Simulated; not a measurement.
## [GeH₃···H···O], triplet: reading a ladder of total energies

Geometry: a point of a hydrogen-transfer path between rigid fragments, not a stationary point.

```xyz
6

Ge   -0.5601    0.0000    0.0000
H    -1.0716    1.4466    0.0000
H    -1.0716   -0.7233    1.2528
H    -1.0716   -0.7233   -1.2528
H     0.8669    0.0000    0.0000
O     2.6909    0.0000    0.0000
```

Basis cc-pVDZ. Only valence electrons are correlated (noble-gas cores and the filled d shells of p-block atoms frozen), which leaves 14 electrons in 46 orbitals. R marks a restricted (for open shells ROHF) determinant. No spin–orbit coupling is included, and no scalar relativity.

Full CI isn't at hand for all of this; RCCSDT(Q) serves as the reference, and is uncertain by about the last step of the cluster series.

Runs differ by some tens of microhartree through their thresholds and, for an open shell, their frozen cores, so steps under 0.03 kcal/mol mean nothing.

```json
{"level": "RHF", "total energy (hartree)": "-2152.414280"}
{"level": "RMP2", "total energy (hartree)": "-2152.637732"}
{"level": "RCCSD", "total energy (hartree)": "-2152.682761"}
{"level": "RCCSD(T)", "total energy (hartree)": "-2152.686265"}
{"level": "RCCSDT", "total energy (hartree)": "-2152.686985"}
{"level": "RCCSDT(Q)", "total energy (hartree)": "-2152.687131"}
```

Problem. What is the correlation energy at RCCSDT(Q), and what share of it do RMP2 and RCCSD recover?

Solution. E(corr) = -2152.687131 − (-2152.414280) = -0.272851 hartree = -7.425 eV. RMP2: -0.223452 / -0.272851 = 81.90 %. RCCSD: -0.268481 / -0.272851 = 98.40 %.

Problem. By how many kcal/mol does RCCSD(T) miss RCCSDT(Q) (1 hartree = 627.509 kcal/mol), and which steps make up the rest?

Solution. -2152.686265 − (-2152.687131) = 0.000866 hartree = 0.54 kcal/mol. Steps: RCCSDT − RCCSD(T) = -0.45, RCCSDT(Q) − RCCSDT = -0.09 kcal/mol. That is within 1 kcal/mol of the reference in this basis, which itself misses far more of the correlation at the basis-set limit.

Run times: 17 timed runs behind this (inputs of 6 atoms) needed 7.5 s to 1.7 min of wall time each (median 20 s), on one thread of Intel Xeon Platinum 8375C. Among them: CCSD(T)/cc-pVDZ (2 runs), 27 to 36 s each; CCSDT(Q)/cc-pVDZ (2 runs), 81 to 96 s each. Launch command: `dft run in.yaml --threads 1 --pin off --events-out ev --progress --plain --max-ram 2393MiB`. Each time covers all that its run computed. The hosts were shared, so the times are rough. The program was a development build.
